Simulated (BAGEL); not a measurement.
# C2H6NP (SMILES NP1CC1): B3LYP/6-31G(d) (density fitting with qzvpp-jkfit, spherical functions)

Aim: the energy change on altering one bond length of C2H6NP at B3LYP/6-31G* (density fitting with qzvpp-jkfit, spherical functions), from 2 runs. 

Program for the calculation: BAGEL 1.2.2.

## (1) The molecule

The species is C2H6NP (10 atoms), meant as a singlet with charge 0. SMILES: `NP1CC1`. The shape is that of a GFN2-xTB optimisation. This is one conformer, not always the lowest.

Bond lengths: N1–P2 1.731 Å, P2–C3 1.843 Å, P2–C4 1.843 Å, C3–C4 1.502 Å, N1–H5 1.016 Å, N1–H6 1.016 Å, C3–H7 1.081 Å, C3–H8 1.081 Å, C4–H9 1.081 Å, C4–H10 1.081 Å. Some angles: N1–P2–C3 97.2°, N1–P2–C4 97.2°, C3–P2–C4 48.1°, P2–C3–C4 66.0°, P2–C4–C3 66.0°, P2–N1–H5 110.7°, P2–N1–H6 110.7°, P2–C3–H7 117.2°, P2–C3–H8 115.9°, C4–C3–H7 117.5°.

## (2) The energy at B3LYP/6-31G(d) (density fitting with qzvpp-jkfit, spherical functions)

job.json

```json
{ "bagel": [

{
  "title": "molecule",
  "basis": "6-31gs.json",
  "df_basis": "qzvpp-jkfit",
  "angstrom": true,
  "geometry": [
    { "atom": "N", "xyz": [      -0.875110,       0.703080,      -1.211140 ] },
    { "atom": "P", "xyz": [      -0.970970,      -0.546450,      -0.016730 ] },
    { "atom": "C", "xyz": [       0.841090,      -0.828240,       0.170720 ] },
    { "atom": "C", "xyz": [       0.269910,       0.154540,       1.152500 ] },
    { "atom": "H", "xyz": [      -1.618820,       1.382570,      -1.080780 ] },
    { "atom": "H", "xyz": [      -0.982890,       0.317580,      -2.144600 ] },
    { "atom": "H", "xyz": [       1.154130,      -1.790170,       0.553000 ] },
    { "atom": "H", "xyz": [       1.464080,      -0.436450,      -0.620800 ] },
    { "atom": "H", "xyz": [       0.513980,       1.197900,       1.011080 ] },
    { "atom": "H", "xyz": [       0.204590,      -0.154350,       2.186740 ] }
  ]
},

{ "title": "ks", "xc_func": "b3lyp" },

{ "title": "print", "file": "orbitals.molden", "orbitals": true }

]}
```

The basis set 6-31G* is read from a file made from the Basis Set Exchange's data (not shown).

Run with:

```sh
$ BAGEL_NUM_THREADS=1 BAGEL job.json > job.out
```

Standard output:

```text
* using 1 threads per process

  ===============================================================
  ===============================================================

  *** Geometry ***

  { "atom" : "N", "xyz" : [     -1.653718,      1.328629,     -2.288723 ] },
  { "atom" : "P", "xyz" : [     -1.834867,     -1.032641,     -0.031615 ] },
  { "atom" : "C", "xyz" : [      1.589430,     -1.565147,      0.322614 ] },
  { "atom" : "C", "xyz" : [      0.510056,      0.292038,      2.177909 ] },
  { "atom" : "H", "xyz" : [     -3.059126,      2.612679,     -2.042378 ] },
  { "atom" : "H", "xyz" : [     -1.857393,      0.600139,     -4.052707 ] },
  { "atom" : "H", "xyz" : [      2.180990,     -3.382931,      1.045019 ] },
  { "atom" : "H", "xyz" : [      2.766710,     -0.824771,     -1.173142 ] },
  { "atom" : "H", "xyz" : [      0.971281,      2.263703,      1.910664 ] },
  { "atom" : "H", "xyz" : [      0.386619,     -0.291679,      4.132340 ] },

  Number of auxiliary basis functions:      463

  Since a DF basis is specified, we compute 2- and 3-index integrals:
    o Being stored without compression. Storage requirement is 0.019 GB

  Number of basis functions:       72
  Number of electrons      :       40

    * METHOD: MOLECULE                             0.18

  *** Kohn-Sham DFT ***

    * Removing 19687 points whose weight is below 1.00e-10
    * Grid points: 129373

  === Nuclear Repulsion ===
   168.7142789945

       - DIIS with orbital gradients will be used.

  === KS iteration (b3lyp / 6-31gs.json) ===
      0       -440.37364716          0.16595116           0.33
      1       -446.22359272          0.14990630           0.29
      2       -427.50143668          0.18827455           0.36
      3       -470.54525252          0.12057877           0.29
      4       -469.03078966          0.11310405           0.29
      5       -475.63782067          0.02386065           0.30
      6       -475.80779022          0.01305128           0.34
      7       -475.84920884          0.00929315           0.29
      8       -475.89092604          0.00144600           0.29
      9       -475.89187313          0.00035836           0.29
     10       -475.89191758          0.00009320           0.33
     11       -475.89192052          0.00001808           0.29
     12       -475.89192064          0.00000790           0.30
     13       -475.89192066          0.00000135           0.29
     14       -475.89192066          0.00000044           0.29
     15       -475.89192066          0.00000014           0.29
     16       -475.89192066          0.00000005           0.29
     17       -475.89192066          0.00000001           0.29
    * SCF iteration converged.

    * Permanent dipole moment:
           (    0.052007,    -0.216517,     0.255286) a.u.

    * METHOD: KS                                   6.08

    * METHOD: PRINT                                0.01

  ===============================================================
```

Run time: 6.6 s. Hardware: 1 thread of Arm Neoverse V2, shared host; peak memory 0.44 GiB.

## (3) The distorted shape at the same level

dft.json

```json
{ "bagel": [

{
  "title": "molecule",
  "basis": "6-31gs.json",
  "df_basis": "qzvpp-jkfit",
  "angstrom": true,
  "geometry": [
    { "atom": "N", "xyz": [      -1.070372,      -0.131633,      -1.098001 ] },
    { "atom": "P", "xyz": [      -1.166232,      -1.381163,       0.096409 ] },
    { "atom": "C", "xyz": [       0.645828,      -1.662953,       0.283859 ] },
    { "atom": "C", "xyz": [       0.074648,      -0.680173,       1.265639 ] },
    { "atom": "H", "xyz": [      -1.814082,       0.547857,      -0.967641 ] },
    { "atom": "H", "xyz": [      -1.178152,      -0.517133,      -2.031461 ] },
    { "atom": "H", "xyz": [       0.958868,      -2.624883,       0.666139 ] },
    { "atom": "H", "xyz": [       1.268818,      -1.271163,      -0.507661 ] },
    { "atom": "H", "xyz": [       0.513980,       1.197900,       1.011080 ] },
    { "atom": "H", "xyz": [       0.009328,      -0.989063,       2.299879 ] }
  ]
},

{
  "title": "ks",
  "xc_func": "b3lyp"
},

{
  "title": "print",
  "file": "orbitals.molden",
  "orbitals": true
}

]}
```

The basis set 6-31G* is read from a file made from the Basis Set Exchange's data (not shown).

Run with:

```sh
$ BAGEL_NUM_THREADS=1 BAGEL dft.json > dft.out
```

Standard output:

```text
* using 1 threads per process

  ===============================================================
  ===============================================================

  *** Geometry ***

  { "atom" : "N", "xyz" : [     -2.022710,     -0.248750,     -2.074921 ] },
  { "atom" : "P", "xyz" : [     -2.203859,     -2.610020,      0.182187 ] },
  { "atom" : "C", "xyz" : [      1.220438,     -3.142526,      0.536416 ] },
  { "atom" : "C", "xyz" : [      0.141064,     -1.285341,      2.391711 ] },
  { "atom" : "H", "xyz" : [     -3.428118,      1.035300,     -1.828576 ] },
  { "atom" : "H", "xyz" : [     -2.226385,     -0.977240,     -3.838905 ] },
  { "atom" : "H", "xyz" : [      1.811998,     -4.960310,      1.258820 ] },
  { "atom" : "H", "xyz" : [      2.397719,     -2.402150,     -0.959340 ] },
  { "atom" : "H", "xyz" : [      0.971281,      2.263703,      1.910664 ] },
  { "atom" : "H", "xyz" : [      0.017627,     -1.869058,      4.346141 ] },

  Number of auxiliary basis functions:      463

  Since a DF basis is specified, we compute 2- and 3-index integrals:
    o Being stored without compression. Storage requirement is 0.019 GB

  Number of basis functions:       72
  Number of electrons      :       40

    * METHOD: MOLECULE                             0.19

  *** Kohn-Sham DFT ***

    * Removing 18882 points whose weight is below 1.00e-10
    * Grid points: 130178

  === Nuclear Repulsion ===
   166.0530790174

       - DIIS with orbital gradients will be used.

  === KS iteration (b3lyp / 6-31gs.json) ===
      0       -439.06017762          0.16300585           0.32
      1       -424.52105652          0.18108258           0.30
      2       -430.25231253          0.15778138           0.38
      3       -455.81150407          0.16862972           0.30
      4       -474.91030858          0.03871264           0.30
      5       -475.48232539          0.02563939           0.31
      6       -475.67716657          0.01413930           0.33
      7       -475.75483157          0.00437964           0.30
      8       -475.76368155          0.00157850           0.30
      9       -475.76453628          0.00057801           0.30
     10       -475.76465818          0.00012240           0.30
     11       -475.76466364          0.00005724           0.29
     12       -475.76466563          0.00002216           0.29
     13       -475.76466582          0.00000517           0.29
     14       -475.76466583          0.00000387           0.29
     15       -475.76466584          0.00000059           0.30
     16       -475.76466584          0.00000028           0.30
     17       -475.76466584          0.00000014           0.30
     18       -475.76466584          0.00000007           0.30
     19       -475.76466584          0.00000002           0.29
     20       -475.76466584          0.00000001           0.30
     21       -475.76466584          0.00000001           0.31
    * SCF iteration converged.

    * Permanent dipole moment:
           (    0.159863,     0.162850,     0.365829) a.u.

    * METHOD: KS                                   7.32

    * METHOD: PRINT                                0.01

  ===============================================================
```

Wall time 7.8 s (1 thread of Arm Neoverse V2, shared host); peak memory 0.44 GiB.

## (4) Results

At B3LYP/6-31G* (density fitting with qzvpp-jkfit, spherical functions):

| quantity | value |
| --- | --- |
| first shape: total energy | -475.89192 Eh |
| first shape: dipole moment | 0.86 D |
| first shape: HOMO energy | -5.85 eV |
| first shape: LUMO energy | 0.99 eV |
| first shape: HOMO–LUMO gap | 6.84 eV |
| distorted shape: total energy | -475.76467 Eh |
| distorted shape: dipole moment | 1.10 D |
| distorted shape: HOMO energy | -5.99 eV |
| distorted shape: LUMO energy | -1.72 eV |
| distorted shape: HOMO–LUMO gap | 4.28 eV |
| energy change with the C4–H9 bond stretched from 1.081 to 1.946 Å | 3.463 eV |

With the C4–H9 bond stretched from 1.081 to 1.946 Å the energy rises by 3.46 eV (80 kcal/mol). The first shape isn't relaxed at this level, so the change isn't measured from a minimum. A restricted reference can't describe the breaking bond well at this length.
